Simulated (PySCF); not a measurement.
Donors bound to Zr(F)4. Gas-phase values, no solvent. One relaxed conformer stands for each flexible species; it need not be the lowest. Strings in code marks are SMILES.

Computed with PBE-D3(BJ)/def2-TZVP // BP86-D3(BJ)/def2-SVP (PySCF 2.14.0). All candidates: neutral, multiplicity 1. 

```json
{
  "HOMO": "-8.78 eV",
  "HOMO–LUMO gap": "6.57 eV",
  "dipole_moment": "8.64 D"
}
```

Question: Say which member has these values.
A. [Zr(F)4]
B. `CC#N`
C. `c1ccncc1`
D. [Zr(F)4(CH3CN)]

Answer: D, [Zr(F)4(CH3CN)]. The others give `CC#N`: -8.01 eV, 7.60 eV, 3.96 D; `c1ccncc1`: -5.89 eV, 4.04 eV, 2.17 D; [Zr(F)4]: -10.14 eV, 7.77 eV, 0.02 D
